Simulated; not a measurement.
# C₃H₆O₂: a torsion, relaxed point by point, part 3 of 3

Aim: a torsion, relaxed point by point, for C₃H₆O₂, with the cost of each level.

Gaussian bases. Earlier steps stand in the parts before.

**23. Turn 20°, B2PLYP/def2-TZVPP**

input.yaml

```yaml
crystal:
  periodic: [false, false, false]
  atoms:
    - { symbol: C, position_ang: [-1.84684085, 0.4018833, 0.28401613] }
    - { symbol: C, position_ang: [-0.93323745, -0.56378649, -0.43524636] }
    - { symbol: O, position_ang: [0.24672566, 0.09396802, -0.9281273] }
    - { symbol: C, position_ang: [1.24814908, 0.23386291, -0.06548336] }
    - { symbol: O, position_ang: [1.26194914, -0.13760336, 1.0721842] }
    - { symbol: H, position_ang: [-2.57279218, -0.15134096, 0.88370579] }
    - { symbol: H, position_ang: [-1.26941302, 1.01103171, 0.98143424] }
    - { symbol: H, position_ang: [-2.37274084, 1.06132316, -0.40729208] }
    - { symbol: H, position_ang: [-1.40367726, -0.99077687, -1.32058802] }
    - { symbol: H, position_ang: [-0.62192274, -1.37042367, 0.23022136] }
    - { symbol: H, position_ang: [2.08245606, 0.74927662, -0.56390219] }
basis:
  gaussian: { orbitals: def2-TZVPP }
hamiltonian:
  xc: { name: B2PLYP }
```

Run with:

```sh
$ dft run input.yaml --threads 4 --pin off --max-ram 10240MiB --backend cpu --events-out ev --progress --plain --runs-dir out
```

Standard output, cut to the lines that bear on the results:

```text
Warning: RAYON_NUM_THREADS=4 ignored (pool sized by the plan → 4); use --threads N
[...]
Functional definition: B2PLYP
[...]
1443 factors; integrals over basis functions are off by at most 9.7e-4 eV
[...]
mean field -7291.82134128 eV, -267.9694917181 hartree, gradient 2.8e-6 eV, S^2 0.000000; 0 other end points of the search recorded, 0 dependent functions left out
5 core orbitals not correlated: weight in the atoms' cores, before any rotation towards them, 1.000 or more for the frozen orbitals, at most 0.000 for the correlated occupied ones
reference -7291.82150422 eV, -267.9694977060 hartree; 15, 15 occupied and 219, 219 virtual orbitals, 1443 factors
second order -32.00898923 eV of doubles, -0.00000000 eV of singles
Total energy: -7300.46393131 eV, -268.2871010436 hartree
```

Wall time 7.3 s (4 threads of Arm Neoverse N1, shared host); peak memory 0.6 GiB.

**24. Turn 40°, B2PLYP/def2-TZVPP**

input.yaml

```yaml
crystal:
  periodic: [false, false, false]
  atoms:
    - { symbol: C, position_ang: [-1.84545053, 0.39763468, 0.28878133] }
    - { symbol: C, position_ang: [-0.93053347, -0.56946119, -0.44220345] }
    - { symbol: O, position_ang: [0.25272736, 0.0796138, -0.93951189] }
    - { symbol: C, position_ang: [1.24219947, 0.23852147, -0.06660499] }
    - { symbol: O, position_ang: [1.23660314, -0.10329916, 1.08042234] }
    - { symbol: H, position_ang: [-2.32426159, -0.09424869, 1.13681302] }
    - { symbol: H, position_ang: [-1.25867356, 1.21571204, 0.70932849] }
    - { symbol: H, position_ang: [-2.60650046, 0.8250668, -0.36418783] }
    - { symbol: H, position_ang: [-1.40216102, -0.99393956, -1.32732919] }
    - { symbol: H, position_ang: [-0.61645573, -1.37963428, 0.21683453] }
    - { symbol: H, position_ang: [2.08575117, 0.73820294, -0.56538317] }
basis:
  gaussian: { orbitals: def2-TZVPP }
hamiltonian:
  xc: { name: B2PLYP }
```

Run with:

```sh
$ dft run input.yaml --threads 4 --pin off --max-ram 10240MiB --backend cpu --events-out ev --progress --plain --runs-dir out
```

Standard output, cut to the lines that bear on the results:

```text
Warning: RAYON_NUM_THREADS=4 ignored (pool sized by the plan → 4); use --threads N
[...]
[... 1 set-up line as earlier in the session ...]
[...]
1443 factors; integrals over basis functions are off by at most 1.0e-3 eV
[...]
mean field -7291.75274133 eV, -267.9669707165 hartree, gradient 2.7e-6 eV, S^2 0.000000; 0 other end points of the search recorded, 0 dependent functions left out
5 core orbitals not correlated: weight in the atoms' cores, before any rotation towards them, 1.000 or more for the frozen orbitals, at most 0.000 for the correlated occupied ones
reference -7291.75290487 eV, -267.9669767263 hartree; 15, 15 occupied and 219, 219 virtual orbitals, 1443 factors
second order -32.01743780 eV of doubles, -0.00000000 eV of singles
Total energy: -7300.39761308 eV, -268.2846638934 hartree
```

It took 7.5 s on 4 threads of Arm Neoverse N1, shared host; peak memory 0.6 GiB.

**25. Turn 60°, B2PLYP/def2-TZVPP**

input.yaml

```yaml
crystal:
  periodic: [false, false, false]
  atoms:
    - { symbol: C, position_ang: [-1.83046098, 0.39749356, 0.30195134] }
    - { symbol: C, position_ang: [-0.92704246, -0.57504739, -0.44612474] }
    - { symbol: O, position_ang: [0.26193614, 0.06049029, -0.94880549] }
    - { symbol: C, position_ang: [1.23627165, 0.24299693, -0.06365405] }
    - { symbol: O, position_ang: [1.20597726, -0.0653375, 1.09244587] }
    - { symbol: H, position_ang: [-2.03397135, 0.05182916, 1.31538179] }
    - { symbol: H, position_ang: [-1.35031968, 1.37341931, 0.38148655] }
    - { symbol: H, position_ang: [-2.78126837, 0.53889877, -0.21350639] }
    - { symbol: H, position_ang: [-1.4078301, -0.97073559, -1.33927347] }
    - { symbol: H, position_ang: [-0.62429927, -1.40636659, 0.19102582] }
    - { symbol: H, position_ang: [2.09116036, 0.72532254, -0.56018665] }
basis:
  gaussian: { orbitals: def2-TZVPP }
hamiltonian:
  xc: { name: B2PLYP }
```

Run with:

```sh
$ dft run input.yaml --threads 4 --pin off --max-ram 10240MiB --backend cpu --events-out ev --progress --plain --runs-dir out
```

Standard output, cut to the lines that bear on the results:

```text
Warning: RAYON_NUM_THREADS=4 ignored (pool sized by the plan → 4); use --threads N
[...]
[... 1 set-up line as earlier in the session ...]
[...]
1443 factors; integrals over basis functions are off by at most 1.1e-3 eV
[...]
mean field -7291.71566527 eV, -267.9656081961 hartree, gradient 2.6e-6 eV, S^2 0.000000; 0 other end points of the search recorded, 0 dependent functions left out
5 core orbitals not correlated: weight in the atoms' cores, before any rotation towards them, 1.000 or more for the frozen orbitals, at most 0.000 for the correlated occupied ones
reference -7291.71582892 eV, -267.9656142104 hartree; 15, 15 occupied and 219, 219 virtual orbitals, 1443 factors
second order -32.02382744 eV of doubles, -0.00000000 eV of singles
Total energy: -7300.36226233 eV, -268.2833647775 hartree
```

Wall time 8 s (4 threads of Arm Neoverse N1, shared host); peak memory 0.6 GiB.

**26. Turn 80°, B2PLYP/def2-TZVPP**

input.yaml

```yaml
crystal:
  periodic: [false, false, false]
  atoms:
    - { symbol: C, position_ang: [-1.82293913, 0.4036925, 0.3056193] }
    - { symbol: C, position_ang: [-0.92664855, -0.57061964, -0.44073299] }
    - { symbol: O, position_ang: [0.26438806, 0.0620889, -0.94324221] }
    - { symbol: C, position_ang: [1.24197661, 0.23961754, -0.06056545] }
    - { symbol: O, position_ang: [1.2155616, -0.07539284, 1.09378842] }
    - { symbol: H, position_ang: [-1.75436583, 0.27133238, 1.3848851] }
    - { symbol: H, position_ang: [-1.56345104, 1.43248376, 0.05275714] }
    - { symbol: H, position_ang: [-2.86609797, 0.24901977, 0.02185777] }
    - { symbol: H, position_ang: [-1.41147845, -0.94536852, -1.34132266] }
    - { symbol: H, position_ang: [-0.63745421, -1.41506088, 0.18568199] }
    - { symbol: H, position_ang: [2.09577119, 0.72379866, -0.55730912] }
basis:
  gaussian: { orbitals: def2-TZVPP }
hamiltonian:
  xc: { name: B2PLYP }
```

Run with:

```sh
$ dft run input.yaml --threads 4 --pin off --max-ram 10240MiB --backend cpu --events-out ev --progress --plain --runs-dir out
```

Standard output, cut to the lines that bear on the results:

```text
Warning: RAYON_NUM_THREADS=4 ignored (pool sized by the plan → 4); use --threads N
[...]
[... 1 set-up line as earlier in the session ...]
[...]
1443 factors; integrals over basis functions are off by at most 1.1e-3 eV
[...]
mean field -7291.75105729 eV, -267.9669088291 hartree, gradient 2.6e-6 eV, S^2 0.000000; 0 other end points of the search recorded, 0 dependent functions left out
5 core orbitals not correlated: weight in the atoms' cores, before any rotation towards them, 1.000 or more for the frozen orbitals, at most 0.000 for the correlated occupied ones
reference -7291.75122118 eV, -267.9669148518 hartree; 15, 15 occupied and 219, 219 virtual orbitals, 1443 factors
second order -32.02123321 eV of doubles, -0.00000000 eV of singles
Total energy: -7300.39695415 eV, -268.2846396780 hartree
```

Wall time 7.8 s (4 threads of Arm Neoverse N1, shared host); peak memory 0.6 GiB.

**27. Turn 100°, B2PLYP/def2-TZVPP**

input.yaml

```yaml
crystal:
  periodic: [false, false, false]
  atoms:
    - { symbol: C, position_ang: [-1.83051895, 0.40945173, 0.29789541] }
    - { symbol: C, position_ang: [-0.92890403, -0.56033648, -0.43175171] }
    - { symbol: O, position_ang: [0.25743429, 0.08486533, -0.92838505] }
    - { symbol: C, position_ang: [1.25315405, 0.23069646, -0.05998561] }
    - { symbol: O, position_ang: [1.25370881, -0.12655284, 1.08226556] }
    - { symbol: H, position_ang: [-1.52386672, 0.53664217, 1.336183] }
    - { symbol: H, position_ang: [-1.84444163, 1.37729826, -0.20566106] }
    - { symbol: H, position_ang: [-2.85170257, 0.02005164, 0.30437251] }
    - { symbol: H, position_ang: [-1.41000309, -0.94338269, -1.33177809] }
    - { symbol: H, position_ang: [-0.63895664, -1.39762161, 0.2044826] }
    - { symbol: H, position_ang: [2.09548693, 0.7340847, -0.55730004] }
basis:
  gaussian: { orbitals: def2-TZVPP }
hamiltonian:
  xc: { name: B2PLYP }
```

Run with:

```sh
$ dft run input.yaml --threads 4 --pin off --max-ram 10240MiB --backend cpu --events-out ev --progress --plain --runs-dir out
```

Standard output, cut to the lines that bear on the results:

```text
Warning: RAYON_NUM_THREADS=4 ignored (pool sized by the plan → 4); use --threads N
[...]
[... 1 set-up line as earlier in the session ...]
[...]
1443 factors; integrals over basis functions are off by at most 1.1e-3 eV
[...]
mean field -7291.82039316 eV, -267.9694568752 hartree, gradient 2.7e-6 eV, S^2 0.000000; 0 other end points of the search recorded, 0 dependent functions left out
5 core orbitals not correlated: weight in the atoms' cores, before any rotation towards them, 1.000 or more for the frozen orbitals, at most 0.000 for the correlated occupied ones
reference -7291.82055784 eV, -267.9694629270 hartree; 15, 15 occupied and 219, 219 virtual orbitals, 1443 factors
second order -32.01246779 eV of doubles, -0.00000000 eV of singles
Total energy: -7300.46392414 eV, -268.2871007800 hartree
```

Run time: 7.5 s. Hardware: 4 threads of Arm Neoverse N1, shared host; peak memory 0.6 GiB.

**28. Geometries side by side**

```
             level  C1–C2 (Å)  C2–O3 (Å)  O3–C4 (Å)  rotational constants (MHz)  dipole (D)  CPU time
PBE0-D4/def2-TZVPP     1.5086     1.4380     1.3291       10219, 3821.2, 3222.3        1.97   4.3 min
```

Constants are for the commonest isotopes at the equilibrium geometry; times are CPU times of the relaxations.

**29. The curves**

Energy above each level's lowest point, in kJ/mol:

```
turn (°)  PBE0-D4/def2-TZVP  wB97M-V/def2-TZVPP  PBE-D4/def2-TZVPP  B2PLYP/def2-TZVPP
       0               0.00                0.00               0.00               0.00
      20               3.01                2.84               2.89               3.00
      40               9.42                8.85               8.95               9.40
      60              12.89               11.98              12.17              12.81
      80               9.53                8.85               8.91               9.46
     100               3.00                2.84               2.74               3.00
```

**30. Summary of results**

What follows sums up all 3 parts.

| quantity | value |
| --- | --- |
| C1–C2 at PBE0-D4/def2-TZVPP | 1.509 Å |
| C2–O3 at PBE0-D4/def2-TZVPP | 1.438 Å |
| O3–C4 at PBE0-D4/def2-TZVPP | 1.329 Å |
| highest less lowest point, PBE0-D4/def2-TZVP | 12.89 kJ/mol |
| highest less lowest point, wB97M-V/def2-TZVPP | 11.98 kJ/mol |
| highest less lowest point, PBE-D4/def2-TZVPP | 12.17 kJ/mol |
| highest less lowest point, B2PLYP/def2-TZVPP | 12.81 kJ/mol |

What this shows: The highest point of the scan lies 12.0 to 12.9 kJ/mol above the lowest, by level. These are electronic energies on the points scanned, without zero-point energy.
